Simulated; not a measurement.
The input, for the program:

```yaml
crystal:
  periodic: [false, false, false]
  atoms:
    - {symbol: Zr, position_ang: [0.000000, 0.000000, 0.000000]}
    - {symbol: H, position_ang: [0.000000, 0.000000, -1.968800]}
    - {symbol: H, position_ang: [0.000000, 0.000000, 1.968800]}
basis:
  gaussian: {orbitals: def2-TZVP}
magnetization: {spin_polarized: true, initial_magnetization: 2}
hamiltonian: {xc: hf}
output: {orbitals: {seedname: orbitals}}
```

```sh
$ dft run in.yaml --threads 1 --pin off --events-out ev --progress --plain --max-ram 2393MiB
```

Output:

```
543 factors; their error is unknown
mean field evaluation 1: about -1292.4628 eV, gradient 1.1e1 eV
mean field evaluation 2: about -1293.8127 eV, gradient 4.5e0 eV
mean field evaluation 4: about -1294.0640 eV, gradient 9.4e-1 eV
mean field evaluation 8: about -1294.2767 eV, gradient 6.1e-1 eV
mean field evaluation 16: about -1294.5464 eV, gradient 2.5e-4 eV
mean field evaluation 32: about -1295.1743 eV, gradient 9.4e-4 eV
mean field evaluation 64: about -1295.1305 eV, gradient 4.4e-1 eV
mean field evaluation 96: about -1294.9931 eV, gradient 5.6e0 eV
mean field evaluation 128: about -1293.9806 eV, gradient 1.7e0 eV
mean field -1295.16962203 eV, -47.5966057122 hartree, gradient 1.6e-5 eV, S^2 2.009157; 5 other end points of the search recorded, 0 dependent functions left out
reference -1295.16962203 eV, -47.5966057122 hartree; 8, 6 occupied and 44, 46 virtual orbitals, 543 factors
Total energy: -1295.16962203 eV, -47.5966057122 hartree
```

Ran on 1 thread of Arm Neoverse V2, shared host: 0.75 s wall, 0.09 GiB peak host memory.
